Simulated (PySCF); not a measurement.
**C2H4O+ (SMILES CC=[O+]): UCCSD/ccECP-cc-pVDZ (core potential)**

What is the energy change on altering one bond length of C2H4O+ at UCCSD/ccECP-cc-pVDZ (core potential)? The job is set up through a Python script.

Program for the calculation: PySCF 2.14.0.

3 further runs of the same task are left out: 1 that didn't finish, 2 set aside as unsound or not needed.

### 1 The molecule

C2H4O+ has 7 atoms, charge +1, and is taken as a doublet. As SMILES, `CC=[O+]`. The shape is that of a GFN2-xTB optimisation.

Bond lengths: C1–C2 1.476 Å, C2–O3 1.166 Å, C1–H4 1.100 Å, C1–H5 1.100 Å, C1–H6 1.091 Å, C2–H7 1.147 Å. Angles: C1–C2–O3 136.5°, C1–C2–H7 105.2°, O3–C2–H7 118.3°, C2–C1–H4 106.8°, C2–C1–H5 107.0°, C2–C1–H6 116.0°, H4–C1–H5 109.3°, H4–C1–H6 108.6°, H5–C1–H6 108.9°.

### 2 A single-point energy at UCCSD/ccECP-cc-pVDZ (core potential)

Contents of run.py:

```python
# CC=[O+]
from pyscf import gto, cc

mol = gto.M(
    atom='''
C     -0.500060     0.331700    -0.214080
C      0.658440    -0.467950     0.228750
O      1.270460    -1.370400    -0.184280
H     -1.353240    -0.358300    -0.288720
H     -0.259290     0.721750    -1.213740
H     -0.780750     1.164160     0.432190
H      0.964440    -0.020960     1.239880
''',
    charge=1,
    verbose=3,
    spin=1,
    basis='ccecp-cc-pvdz',
    ecp={'C': 'ccecp', 'O': 'ccecp', 'H': 'ccecp'},
    max_memory=1860,
)

mf = mol.UHF()
mf.max_cycle = 100
mf = mf.newton()
mf.kernel()

mycc = cc.CCSD(mf)
mycc.kernel()
e_final = mycc.e_tot
print('E = %.10f Eh' % e_final)
```

Started as:

```console
OMP_NUM_THREADS=1 python run.py
```

Standard output:

```text
converged SCF energy = -28.7515237634096  <S^2> = 0.7829061  2S+1 = 2.0326398
E(UCCSD) = -29.18782527741467  E_corr = -0.4363015140050307
E = -29.1878252774 Eh
```

It took 17 s on 1 thread of Arm Neoverse V2, shared host; peak memory 0.61 GiB.

### 3 The distorted shape, same level

Contents of run.py:

```python
from pyscf import gto, cc

mol = gto.M(
    atom='''
C     -0.384210     0.251735    -0.169797
C      0.658440    -0.467950     0.228750
O      1.270460    -1.370400    -0.184280
H     -1.237390    -0.438265    -0.244437
H     -0.143440     0.641785    -1.169457
H     -0.664900     1.084195     0.476473
H      0.964440    -0.020960     1.239880
''',
    basis='ccecp-cc-pvdz',
    spin=1,
    charge=1,
    max_memory=1860,
    verbose=3,
    ecp='ccecp',
)

calc0 = mol.UHF()
calc0.max_cycle = 100
calc0 = calc0.newton()
calc0.kernel()

mycc = cc.CCSD(calc0)
mycc.kernel()
etot = mycc.e_tot
print('E(%s) = %.9f' % ('CCSD', etot))
```

Started as:

```console
OMP_NUM_THREADS=1 python run.py
```

Standard output:

```text
converged SCF energy = -28.7289657118961  <S^2> = 0.77792367  2S+1 = 2.0277314
E(UCCSD) = -29.16111011702627  E_corr = -0.4321444051302176
E(CCSD) = -29.161110117
```

Wall time 18 s (1 thread of Arm Neoverse V2, shared host); peak memory 0.61 GiB.

### 4 Summary of results

At UCCSD/ccECP-cc-pVDZ (core potential):

```
                                                                   quantity         value
                                                  first shape: total energy  -29.18783 Eh
    first shape: HOMO energy (Hartree–Fock orbitals) (highest over α and β)     -20.94 eV
     first shape: LUMO energy (Hartree–Fock orbitals) (lowest over α and β)      -6.87 eV
                                            first shape: correlation energy    -436.3 mEh
                             first shape: ⟨S²⟩ of the reference determinant         0.783
                                                 first shape: T1 diagnostic         0.036
                                              distorted shape: total energy  -29.16111 Eh
distorted shape: HOMO energy (Hartree–Fock orbitals) (highest over α and β)     -20.93 eV
 distorted shape: LUMO energy (Hartree–Fock orbitals) (lowest over α and β)      -6.68 eV
                                        distorted shape: correlation energy    -432.1 mEh
                         distorted shape: ⟨S²⟩ of the reference determinant         0.778
                                             distorted shape: T1 diagnostic         0.035
          energy change with the C1–C2 bond shortened from 1.476 to 1.328 Å      0.727 eV
```

With the C1–C2 bond shortened from 1.476 to 1.328 Å the energy rises by 0.73 eV (70.1 kJ/mol). The first shape isn't relaxed at this level, so the change isn't measured from a minimum. Mulliken charges (first shape) of the mean-field density run from -0.19 on C1 to +0.28 on H7; they depend strongly on the basis. Mulliken charges (distorted shape) of the mean-field density run from -0.21 on C1 to +0.27 on H7.
